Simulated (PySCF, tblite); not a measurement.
# C4H8S: protonation, part 2 of 2

tblite 0.8.0 and PySCF 2.14.0. Atoms count from 0.

### 11 Single point (C4H9S+): wB97X-D3(BJ)/def2-TZVP

Geometry: PBE0-D3(BJ)/def2-SVP.

Job settings and geometry (Å):

```
{"job": {"kind": "sp", "xc": "wB97X", "basis": "def2-TZVP", "d3": "d3bj", "grid": 2}, "charge": 1, "multiplicity": 1}
C      0.554042    -0.793700    -0.333184
C     -0.850574    -0.558011     0.208230
C     -1.230248     0.893514    -0.079355
S      0.354456     1.853716     0.016754
C      1.407412     0.354389     0.178028
H      0.974276    -1.751240     0.009345
H      0.557575    -0.812722    -1.435327
H     -1.593327    -1.227620    -0.249672
H     -0.875296    -0.741715     1.293631
H     -1.632197     1.055386    -1.088906
H     -1.913025     1.343331     0.653917
H      1.620521     0.289771     1.255826
H      2.349715     0.540700    -0.356683
H      0.535830     2.084907    -1.308612
```

What it wrote:

```text
coarse grid: 11552 points
cycle   1  E = -555.9148623341  dE =  1.054e+00  |g| = 3.678e-01  |ddm| = 2.577e+00
cycle   2  E = -555.9485520886  dE = -3.369e-02  |g| = 2.275e-01  |ddm| = 6.077e-01
cycle   3  E = -555.9600714874  dE = -1.152e-02  |g| = 3.557e-02  |ddm| = 1.843e-01
cycle   4  E = -555.9604819867  dE = -4.105e-04  |g| = 1.471e-02  |ddm| = 7.571e-02
cycle   5  E = -555.9605374470  dE = -5.546e-05  |g| = 3.393e-03  |ddm| = 1.856e-02
cycle   6  E = -555.9605422310  dE = -4.784e-06  |g| = 1.035e-03  |ddm| = 7.199e-03
final grid: 104928 points
cycle   7  E = -555.9511698484  dE = -4.703e-05  |g| = 3.617e-03  |ddm| = 3.232e-02
cycle   8  E = -555.9511712646  dE = -1.416e-06  |g| = 2.873e-03  |ddm| = 4.848e-03
cycle   9  E = -555.9511730602  dE = -1.796e-06  |g| = 2.249e-04  |ddm| = 2.015e-03
cycle  10  E = -555.9511730819  dE = -2.171e-08  |g| = 9.614e-05  |ddm| = 4.483e-04
cycle  11  E = -555.9511730846  dE = -2.696e-09  |g| = 2.323e-05  |ddm| = 1.173e-04
converged SCF energy = -555.9511730846
```

It took 23 s on 1 thread of Arm Neoverse N1, shared host; peak memory 0.73 GiB.

### 12 Single point (C₄H₈S): wB97X-D3(BJ)/def2-TZVP in toluene

Geometry: PBE0-D3(BJ)/def2-SVP.

Job settings and geometry (Å):

```
{"job": {"kind": "sp", "xc": "wB97X", "basis": "def2-TZVP", "d3": "d3bj", "grid": 2, "solvent": "toluene"}, "charge": 0, "multiplicity": 1}
C      0.550869    -0.838361    -0.280464
C     -0.847842    -0.549544     0.249399
C     -1.170573     0.884205    -0.150394
S      0.389081     1.829328     0.030237
C      1.426912     0.324875     0.165993
H      0.946917    -1.800543     0.081738
H      0.526806    -0.883907    -1.382173
H     -1.599459    -1.253917    -0.141439
H     -0.851770    -0.637974     1.348758
H     -1.510053     0.940242    -1.196740
H     -1.944380     1.338764     0.485013
H      1.752124     0.201585     1.211115
H      2.323356     0.446387    -0.459094
```

What it wrote:

```text
final grid: 99560 points
cycle   1  E = -555.6162416519  dE = -1.819e-04  |g| = 6.921e-03  |ddm| = 8.115e-02
cycle   2  E = -555.6162592122  dE = -1.756e-05  |g| = 4.474e-03  |ddm| = 2.731e-02
cycle   3  E = -555.6162640147  dE = -4.802e-06  |g| = 1.045e-03  |ddm| = 7.412e-03
cycle   4  E = -555.6162647175  dE = -7.028e-07  |g| = 4.016e-04  |ddm| = 6.521e-03
cycle   5  E = -555.6162647932  dE = -7.567e-08  |g| = 1.319e-04  |ddm| = 1.950e-03
cycle   6  E = -555.6162647994  dE = -6.248e-09  |g| = 1.749e-05  |ddm| = 4.716e-04
converged SCF energy = -555.6162647994
```

Wall time 19 s (1 thread of Arm Neoverse N1, shared host); peak memory 0.81 GiB.

### 13 Single point (C4H9S+): wB97X-D3(BJ)/def2-TZVP in toluene

Geometry: PBE0-D3(BJ)/def2-SVP.

Job settings and geometry (Å):

```
{"job": {"kind": "sp", "xc": "wB97X", "basis": "def2-TZVP", "d3": "d3bj", "grid": 2, "solvent": "toluene"}, "charge": 1, "multiplicity": 1}
C      0.554042    -0.793700    -0.333184
C     -0.850574    -0.558011     0.208230
C     -1.230248     0.893514    -0.079355
S      0.354456     1.853716     0.016754
C      1.407412     0.354389     0.178028
H      0.974276    -1.751240     0.009345
H      0.557575    -0.812722    -1.435327
H     -1.593327    -1.227620    -0.249672
H     -0.875296    -0.741715     1.293631
H     -1.632197     1.055386    -1.088906
H     -1.913025     1.343331     0.653917
H      1.620521     0.289771     1.255826
H      2.349715     0.540700    -0.356683
H      0.535830     2.084907    -1.308612
```

What it wrote:

```text
final grid: 104928 points
cycle   1  E = -556.0051707014  dE = -2.256e-04  |g| = 8.209e-03  |ddm| = 1.060e-01
cycle   2  E = -556.0051878070  dE = -1.711e-05  |g| = 4.673e-03  |ddm| = 2.339e-02
cycle   3  E = -556.0051930875  dE = -5.280e-06  |g| = 9.541e-04  |ddm| = 5.416e-03
cycle   4  E = -556.0051934641  dE = -3.766e-07  |g| = 3.962e-04  |ddm| = 3.395e-03
cycle   5  E = -556.0051935164  dE = -5.231e-08  |g| = 7.484e-05  |ddm| = 1.026e-03
cycle   6  E = -556.0051935181  dE = -1.723e-09  |g| = 1.922e-05  |ddm| = 1.660e-04
converged SCF energy = -556.0051935181
```

Run time: 22 s. Hardware: 1 thread of Arm Neoverse N1, shared host; peak memory 0.8 GiB.

### 14 Single point (C4H8S): wB97X-D3(BJ)/def2-TZVP in benzonitrile

Geometry: PBE0-D3(BJ)/def2-SVP.

Job settings and geometry (Å):

```
{"job": {"kind": "sp", "xc": "wB97X", "basis": "def2-TZVP", "d3": "d3bj", "grid": 2, "solvent": "benzonitrile"}, "charge": 0, "multiplicity": 1}
C      0.550869    -0.838361    -0.280464
C     -0.847842    -0.549544     0.249399
C     -1.170573     0.884205    -0.150394
S      0.389081     1.829328     0.030237
C      1.426912     0.324875     0.165993
H      0.946917    -1.800543     0.081738
H      0.526806    -0.883907    -1.382173
H     -1.599459    -1.253917    -0.141439
H     -0.851770    -0.637974     1.348758
H     -1.510053     0.940242    -1.196740
H     -1.944380     1.338764     0.485013
H      1.752124     0.201585     1.211115
H      2.323356     0.446387    -0.459094
```

What it wrote:

```text
final grid: 99560 points
cycle   1  E = -555.6187650868  dE = -7.030e-04  |g| = 1.298e-02  |ddm| = 1.528e-01
cycle   2  E = -555.6188547569  dE = -8.967e-05  |g| = 7.479e-03  |ddm| = 6.323e-02
cycle   3  E = -555.6188723971  dE = -1.764e-05  |g| = 2.675e-03  |ddm| = 1.877e-02
cycle   4  E = -555.6188777495  dE = -5.352e-06  |g| = 7.709e-04  |ddm| = 1.962e-02
cycle   5  E = -555.6188780395  dE = -2.901e-07  |g| = 2.585e-04  |ddm| = 3.908e-03
cycle   6  E = -555.6188780632  dE = -2.371e-08  |g| = 3.707e-05  |ddm| = 8.997e-04
cycle   7  E = -555.6188780644  dE = -1.196e-09  |g| = 6.434e-06  |ddm| = 2.481e-04
converged SCF energy = -555.6188780644
```

Run time: 22 s. Hardware: 1 thread of Arm Neoverse N1, shared host; peak memory 0.81 GiB.

### 15 Single point (C₄H₉S+): wB97X-D3(BJ)/def2-TZVP in benzonitrile

Geometry: PBE0-D3(BJ)/def2-SVP.

Job settings and geometry (Å):

```
{"job": {"kind": "sp", "xc": "wB97X", "basis": "def2-TZVP", "d3": "d3bj", "grid": 2, "solvent": "benzonitrile"}, "charge": 1, "multiplicity": 1}
C      0.554042    -0.793700    -0.333184
C     -0.850574    -0.558011     0.208230
C     -1.230248     0.893514    -0.079355
S      0.354456     1.853716     0.016754
C      1.407412     0.354389     0.178028
H      0.974276    -1.751240     0.009345
H      0.557575    -0.812722    -1.435327
H     -1.593327    -1.227620    -0.249672
H     -0.875296    -0.741715     1.293631
H     -1.632197     1.055386    -1.088906
H     -1.913025     1.343331     0.653917
H      1.620521     0.289771     1.255826
H      2.349715     0.540700    -0.356683
H      0.535830     2.084907    -1.308612
```

What it wrote:

```text
final grid: 104928 points
cycle   1  E = -556.0417332656  dE = -9.422e-04  |g| = 1.585e-02  |ddm| = 1.984e-01
cycle   2  E = -556.0418181985  dE = -8.493e-05  |g| = 8.494e-03  |ddm| = 5.165e-02
cycle   3  E = -556.0418376117  dE = -1.941e-05  |g| = 2.377e-03  |ddm| = 1.142e-02
cycle   4  E = -556.0418405985  dE = -2.987e-06  |g| = 8.532e-04  |ddm| = 8.970e-03
cycle   5  E = -556.0418408540  dE = -2.555e-07  |g| = 1.743e-04  |ddm| = 1.991e-03
cycle   6  E = -556.0418408636  dE = -9.540e-09  |g| = 4.351e-05  |ddm| = 3.875e-04
converged SCF energy = -556.0418408636
```

It took 22 s on 1 thread of Arm Neoverse N1, shared host; peak memory 0.8 GiB.

### 16 Protonation: wB97X-D3(BJ)/def2-TZVP

This step combines the energies above: geometries from PBE0-D3(BJ)/def2-SVP, zero-point and thermal terms from PBE0-D3(BJ)/def2-SVP.

Job settings and geometry (Å):

```
{"job": {"kind": "pa", "geom": {"xc": "PBE0", "basis": "def2-SVP", "d3": "d3bj", "grid": 1}, "hess": 1, "level": {"xc": "wB97X", "basis": "def2-TZVP", "d3": "d3bj", "solvents": ["toluene", "benzonitrile"]}}, "charge": 0, "multiplicity": 1}
C      0.550869    -0.838361    -0.280464
C     -0.847842    -0.549544     0.249399
C     -1.170573     0.884205    -0.150394
S      0.389081     1.829328     0.030237
C      1.426912     0.324875     0.165993
H      0.946917    -1.800543     0.081738
H      0.526806    -0.883907    -1.382173
H     -1.599459    -1.253917    -0.141439
H     -0.851770    -0.637974     1.348758
H     -1.510053     0.940242    -1.196740
H     -1.944380     1.338764     0.485013
H      1.752124     0.201585     1.211115
H      2.323356     0.446387    -0.459094
```

Output (the driver's rows laid out field by field):

```text
protonation site by site, wB97X-D3(BJ)/def2-TZVP // PBE0-D3(BJ)/def2-SVP

row 1
  formula                 C4H9S
  charge                  1
  multiplicity            1
  smiles                  C1CC[SH+]C1
  kept                    yes
  pieces                  1
  point_group             C1
  atom                    3
  element                 S
  electronic              885.64
  enthalpy                864.53
  free_energy             834.82
  solution                toluene 970.32, benzonitrile 1059.67
  share_gas               1.0
  share_solution          toluene 1.0, benzonitrile 1.0
```

It took 17 min on 1 thread of Arm Neoverse N1, shared host; peak memory 0.8 GiB.

Energy given off on adding a proton (kJ/mol, gas phase, 298 K for the thermal columns):

| site | product | electronic | enthalpy | free energy |
| --- | --- | --- | --- | --- |
| S3 | C1CC[SH+]C1 | 885.6 | 864.5 | 834.8 |

Free energies in a continuum (kJ/mol, same sign; the bare proton is left unsolvated, so these are no solution acidities or basicities): benzonitrile: S3 1059.7; toluene: S3 970.3.

### 17 Summary of results

The summary covers parts 1 to 2.

```
                                          quantity                 value
         strongest single infrared mode (GFN2-xTB)  2992 cm⁻¹, 91 km/mol
                      zero-point energy (GFN2-xTB)         70.0 kcal/mol
                                       point group                    C2
              rotational constants (main isotopes)  6.04, 4.37, 2.80 GHz
proton affinity (−ΔH), S3 (wB97X-D3(BJ)/def2-TZVP)          864.5 kJ/mol
```

**Reading.** No mode is imaginary among the 33: a minimum at this level. GFN2-xTB is a fitted tight-binding method: band positions and strengths are rough. Its intensities can rank the bands wrongly. The optimisation took 2 steps and gained 0.026 eV; among the close pairs (by a distance rule), C2–H10 changed most, from 1.088 to 1.100 Å (PBE0/def2-SVP). The proton affinity (−ΔH) at S3 is 864.5 kJ/mol at wB97X-D3(BJ)/def2-TZVP; zero-point and thermal terms move it by -21.1 kJ/mol from the electronic value.
